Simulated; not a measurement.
Cs2AgBiBr6 (Fm-3m, No. 225), treated with dielectric-dependent PBEsol hybrid (plane waves, PAW).

Settings: plane-wave cutoff 460 eV, 4×4×4 k mesh, Fermi–Dirac smearing 0.01 eV, no spin polarisation, exact-exchange fraction 0.182 as found, scalar-relativistic PAW data made under PBE.

Cell (relaxed with PBEsol):

```cif
data_AgBiBr6Cs2
_chemical_formula_sum 'Cs2 Ag1 Bi1 Br6'
_space_group_name_H-M_alt 'P 1'
_space_group_IT_number 1
_cell_length_a 7.91033
_cell_length_b 7.91033
_cell_length_c 7.91033
_cell_angle_alpha 60.000
_cell_angle_beta 60.000
_cell_angle_gamma 60.000
loop_
_space_group_symop_operation_xyz
  'x, y, z'
loop_
_atom_site_label
_atom_site_type_symbol
_atom_site_fract_x
_atom_site_fract_y
_atom_site_fract_z
_atom_site_occupancy
Cs1 Cs 0.75000 0.75000 0.75000 1
Cs2 Cs 0.25000 0.25000 0.25000 1
Ag1 Ag 0.50000 0.50000 0.50000 1
Bi1 Bi 0.00000 0.00000 0.00000 1
Br1 Br 0.74604 0.25396 0.25396 1
Br2 Br 0.25396 0.74604 0.74604 1
Br3 Br 0.25396 0.74604 0.25396 1
Br4 Br 0.74604 0.25396 0.74604 1
Br5 Br 0.25396 0.25396 0.74604 1
Br6 Br 0.74604 0.74604 0.25396 1
```

### Question
What does this level give for the band gap, smallest direct gap on the k points sampled and Γ–Γ gap?

### Answer

band gap: 2.15 eV (on the SCF k mesh)
smallest direct gap on the k points sampled: 3.43 eV
Γ–Γ gap: 3.88 eV

Note: cell and atoms aren't relaxed at this level (largest force component 0.16 eV/Å).

Spin–orbit coupling is not included; with these elements it can move the gap by several tenths of an eV or more.

The computed numbers hold no vibrational or temperature effects.
